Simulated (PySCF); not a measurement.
These 9 structures share the formula C5H7F. Method: PBE0-D3(BJ)/def2-SVP geometry optimisation, gas phase in PySCF 2.14.0. One conformer each; no zero-point energy, no entropy. No frequencies were run at this level. Point groups hold within 0.08 Å.

**Question.** Rank from lowest to highest electronic energy at this level (kcal/mol).
A. `C[C@@]12C[C@@H]1[C@H]2F`
B. `[CH:1]#[C:2][C@@H:3]([CH3:4])[CH2:5][F:6]` with C2–C3–C5–F6 176°
C. `[F:1][C:2]1=[CH:3][CH2:4][CH2:5][CH2:6]1` with C2–C3–C4–C5 -13°, C3–C4–C5–C6 20°, C4–C5–C6–C2 -20°, F1–C2–C6–C5 -170°
D. `[CH2:1]=[C:2]([CH3:3])[C:4](=[CH2:5])[F:6]` with C1–C2–C4–C5 179°
E. `[CH2:1]=[CH:2][CH2:3]/[CH:4]=[CH:5]\[F:6]` with C1–C2–C3–C4 120°, C2–C3–C4–C5 117°
F. `[CH2:1]=[CH:2][C:3](=[CH2:4])[CH2:5][F:6]` with C1–C2–C3–C4 179°, C2–C3–C5–F6 -179°
G. `F[C@@H]1C[C@@H]2C[C@@H]21`
H. `[CH2:1]=[C:2]([CH3:3])/[CH:4]=[CH:5]\[F:6]` with C1–C2–C4–C5 180°
I. `[CH2:1]=[CH:2][CH2:3][C:4](=[CH2:5])[F:6]` with C1–C2–C3–C4 120°, C2–C3–C4–C5 -13°

**Answer.** C (0.0), D (15.6), H (18.5), I (22.2), F (22.7), G (23.5), E (25.3), A (34.0), B (39.3).

As drawn, the lowest has a C=C bond outside aromatic rings, which the highest lacks; the highest has a C≡C bond, which the lowest lacks. Neighbours under 2.5 kcal/mol apart (C=CCC(=C)F and C=CC(=C)CF; C=CC(=C)CF and F[C@@H]1C[C@@H]2C[C@@H]21; F[C@@H]1C[C@@H]2C[C@@H]21 and C=CC/C=C\F) can change places with a better method, another conformer or zero-point energy.

| SMILES | E (Eh) | E rel (kcal/mol) | dipole (D) | point group | A, B, C (MHz) |
| --- | --- | --- | --- | --- | --- |
| FC1=CCCC1 | -294.02933 | 0.0 | 1.48 | – | 7197, 3149, 2301 |
| C=C(C)C(=C)F | -294.00450 | 15.6 | 1.58 | Cs | 5133, 3397, 2071 |
| C=C(C)/C=C\F | -293.99987 | 18.5 | 0.85 | Cs | 7089, 2498, 1868 |
| C=CCC(=C)F | -293.99397 | 22.2 | 1.35 | C1 | 8302, 2023, 1726 |
| C=CC(=C)CF | -293.99310 | 22.7 | 1.49 | Cs | 6392, 2488, 1812 |
| F[C@@H]1C[C@@H]2C[C@@H]21 | -293.99192 | 23.5 | 1.89 | C1 | 6592, 3544, 2950 |
| C=CC/C=C\F | -293.98898 | 25.3 | 1.10 | C1 | 11826, 1557, 1483 |
| C[C@@]12C[C@@H]1[C@H]2F | -293.97519 | 34.0 | 1.46 | C1 | 5399, 3730, 2551 |
| C#C[C@@H](C)CF | -293.96672 | 39.3 | 1.07 | C1 | 6859, 2195, 1764 |

Timing: 9 timed runs behind this (PBE0-D3(BJ)/def2-SVP geometry optimisation; inputs of 13 atoms) needed 19 to 51 s of wall time each (median 34 s), on one thread of Arm Neoverse V1 or Arm Neoverse V2 (where recorded). Some hosts were shared with other jobs, which can slow a run.
